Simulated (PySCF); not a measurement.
# PH2 (SMILES [PH2]) at UCISD/6-31G(d) (spherical functions)

What is the vertical ionisation energy of PH2 at UCISD/6-31G* (spherical functions)? Input form: a Python script.

Program for the calculation: PySCF 2.14.0.

4 further runs of the same task are left out: 4 set aside as unsound or not needed.

**1. Starting point**

PH2 has 3 atoms, charge 0, and is taken as a doublet. SMILES: `[PH2]`. The coordinates come from a PBE0-D4/def2-TZVP relaxation.

Bond lengths: P1–H2 1.424 Å, P1–H3 1.424 Å. Angles: H2–P1–H3 91.5°.

**2. The energy at UCISD/6-31G(d) (spherical functions)**

Input file job.py:

```python
from pyscf import gto, ci

mol = gto.M(
    atom='''
P      0.993486    -0.584625     0.487946
H      0.216638     1.987028     0.334009
H     -1.210124    -1.402404    -0.821974
''',
    spin=1,
    max_memory=1860,
    charge=0,
    unit='bohr',
    verbose=3,
    basis='6-31g*',
)

myscf = mol.UHF()
myscf.conv_tol = 1e-10
myscf.kernel()
if not myscf.converged:
    myscf = myscf.newton().run(myscf.mo_coeff, myscf.mo_occ)

cisd = ci.CISD(myscf, frozen=5)
cisd.kernel()
e_tot = cisd.e_tot
print('E = %.10f Eh' % e_tot)
```

The run is started by

```console
OMP_NUM_THREADS=1 python job.py
```

The program printed:

```text
converged SCF energy = -341.847953935644  <S^2> = 0.76270132  2S+1 = 2.0126612
E(UCISD) = -341.9535045930305  E_corr = -0.1055506573865453
E = -341.9535045930 Eh
```

It took 1.1 s on 1 thread of Arm Neoverse V1, shared host; peak memory 0.12 GiB.

**3. The singlet cation**

Input file job.py:

```python
from pyscf import gto, scf, ci

mol = gto.Mole()
mol.atom = '''
P      0.993486    -0.584625     0.487946
H      0.216638     1.987028     0.334009
H     -1.210124    -1.402404    -0.821974
'''
mol.unit = 'bohr'
mol.verbose = 3
mol.charge = 1
mol.spin = 0
mol.max_memory = 1860
mol.basis = '6-31g*'
mol.build()

hf = scf.RHF(mol)
hf.conv_tol = 1e-10
hf.kernel()
if not hf.converged:
    hf = hf.newton().run(hf.mo_coeff, hf.mo_occ)

cisd = ci.CISD(hf, frozen=5)
cisd.kernel()
etot = cisd.e_tot
print('E = %.10f Eh' % etot)
```

The run is started by

```console
OMP_NUM_THREADS=1 python job.py
```

The program printed:

```text
converged SCF energy = -341.504491757859
E(RCISD) = -341.6076817998757  E_corr = -0.1031900420171661
E = -341.6076817999 Eh
```

Wall time 0.72 s (1 thread of Arm Neoverse V1, shared host); peak memory 0.1 GiB.

**4. Results**

Level: UCISD/6-31G* (spherical functions), 5 core orbitals frozen.

```
                                                               quantity          value
                                              doublet PH2: total energy  -341.95350 Eh
                      doublet PH2: dipole moment (Hartree–Fock density)         0.80 D
doublet PH2: HOMO energy (Hartree–Fock orbitals) (highest over α and β)      -10.21 eV
 doublet PH2: LUMO energy (Hartree–Fock orbitals) (lowest over α and β)        1.10 eV
               doublet PH2: correlation energy (5 core orbitals frozen)     -105.6 mEh
                         doublet PH2: ⟨S²⟩ of the reference determinant          0.763
                                           singlet cation: total energy  -341.60768 Eh
                    singlet cation: HOMO energy (Hartree–Fock orbitals)      -19.85 eV
                    singlet cation: LUMO energy (Hartree–Fock orbitals)       -8.55 eV
                  singlet cation: HOMO–LUMO gap (Hartree–Fock orbitals)       11.30 eV
            singlet cation: correlation energy (5 core orbitals frozen)     -103.2 mEh
                     vertical ionisation energy (to the singlet cation)       9.410 eV
```

The vertical ionisation energy comes to 9.41 eV (217 kcal/mol). Only the singlet of the ionised species was computed; a triplet could lie lower. Mulliken charges (doublet PH2) of the mean-field density run from -0.04 on H2 to +0.08 on P1.
